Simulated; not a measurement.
Input file:

```yaml
crystal:
  periodic: [false, false, false]
  atoms:
    - { symbol: O, position_ang: [1.00644, -1.87197, 0.97947] }
    - { symbol: C, position_ang: [0.52654, -0.99021, 0.51333] }
    - { symbol: Si, position_ang: [-0.32064, 0.59701, -0.31209] }
    - { symbol: H, position_ang: [-1.44413, -0.0812, -0.94976] }
    - { symbol: H, position_ang: [0.80393, 1.0041, -1.14797] }
    - { symbol: H, position_ang: [-0.4479, -1.16215, 0.05616] }
total_charge: 1
basis:
  gaussian: { orbitals: def2-SVP }
hamiltonian:
  xc: b3lyp
relax:
  f_tol: 0.02
  max_steps: 50
```

Launched with:

```bash
$ dft run input.yaml --threads 1 --pin off --max-ram 2048MiB --backend cpu --events-out ev --progress --plain --runs-dir out
```

Hardware: 1 thread of Intel(R) Xeon(R) 6975P-C (Granite Rapids) (shared host).

Q: Roughly how long does this run take, and how much memory?

A: 17 s, with a peak of 0.14 GiB, for 18 ionic steps.
